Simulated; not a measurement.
Bulk modulus (GPa) of solids drawn from the class of elemental solids other than molecular ones, at two levels: PBE (plane waves, PAW), and r²SCAN0 (PAW).

| solid | PBE | r²SCAN0 | shift (%) |
|---|---|---|---|
| diamond-structure Si | 88.7 | 103 | +16.1 |
| diamond-structure Ge | 59.0 | 80.3 | +36 |
| bcc Na | 7.77 | 7.47 | -3.9 |
| fcc Sr | 11.6 | 12.6 | +8.6 |
| fcc Ca | 17.4 | 18.0 | +3.4 |
| fcc Cu | 141 | 142 | +0.7 |
| bcc W | 303 | 345 | +13.9 |
| fcc Pt | 248 | 282 | +13.7 |
| bcc V | 182 | 211 | +15.9 |
| bcc Rb | 2.78 | 2.63 | -5.4 |

The shifts run from -5.4 % to +36 %, with a median of +11.2 %.

Of 10 rows, r²SCAN0 is the larger in 8 and the smaller in 2.

The program's runs of these crystals have no spin polarisation. Meta-GGAs and exact exchange favour moments, which can bear on fcc Pt, bcc V.

Spin–orbit coupling is left out, also for the solids with elements from indium on (bcc W, fcc Pt); its size isn't shown.

Exact exchange on metals is sensitive to the k mesh.

Each level is taken at its own relaxed cell. Caveats: the gap of the solid is closed in this run (PBE: diamond-structure Ge). The program's density-functional and Hartree–Fock values are scalar-relativistic unless marked +SOC, with PAW data made under PBE.
